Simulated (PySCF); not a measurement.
A series of substituents X on one scaffold: CF3-X. Isolated molecules, 0 K electronic values unless said otherwise. Strings in code marks are SMILES.

The vertical ionisation energy (Delta-SCF) from two functionals at the same geometries (B3LYP-D3(BJ)/def2-TZVP), both in PySCF: PBE-D3(BJ)/def2-TZVP and ωB97X-D3(BJ)/def2-TZVP. Delta-SCF ions had no search for a lower state. 

```tsv
species	PBE-D3(BJ)/def2-TZVP (eV)	ωB97X-D3(BJ)/def2-TZVP (eV)
X = H (`C(F)(F)F`)	13.68	14.63
X = methyl	12.86	13.76
X = chloro (`ClC(F)(F)F`)	12.51	13.08
X = bromo	11.62	12.00
X = hydroxy	12.92	13.78
X = germyl (`F[C]([GeH3])(F)F`)	11.25	11.90
X = selanyl (`FC(F)(F)[SeH]`)	10.00	10.31
```

Over these rows, drawn at random from the members with no instability flagged (it was tested for open shells, ions and some series alone), PBE minus ωB97X-D3(BJ): mean -0.66 eV, from -0.95 eV to -0.31 eV.
